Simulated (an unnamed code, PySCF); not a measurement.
Molecule: boron oxyfluoride, sum formula BOF, net charge 0, singlet state. SMILES: FB=O
Structure (B3LYP-D3(BJ)/def2-TZVP (unnamed code) minimum search):
```
B
O 1 1.2071
F 1 1.2860 2 180.00
```


Wanted: enthalpy of formation at 298 K (from the atomisation energy, B3LYP-D3(BJ)/def2-TZVP harmonic zero-point and thermal terms from PySCF, and the atoms' enthalpies of formation in the G2/97 table, which holds older values for B and Si; no spin-orbit terms, and no core term in the frozen-core levels), in kJ/mol. Correlated levels leave the core frozen unless marked. UHF or UKS for open shells. No spin-orbit coupling. Non-relativistic. The coupled-cluster limit lacks core correlation, which all-electron functionals hold. CBS marks a two-point X^-3 extrapolation of the correlation energy; Hartree-Fock from the larger set.

```csv
level,program,enthalpy of formation at 298 K (kJ/mol)
BLYP/def2-TZVPD,unnamed code,-597.6
B3LYP-D4/def2-TZVPD,unnamed code + dftd4,-571.8
PW6B95-D4/def2-TZVPD,PySCF + dftd4,-577.9
MN15-D3(BJ)/def2-TZVPD,PySCF + dftd3,-610.9
```

Predict the CCSD(T)/CBS(aug-cc-pVTZ,aug-cc-pVQZ) result (unnamed code).

-574.9 kJ/mol, so MN15-D3(BJ)/def2-TZVPD differs from it by -36.0 kJ/mol.
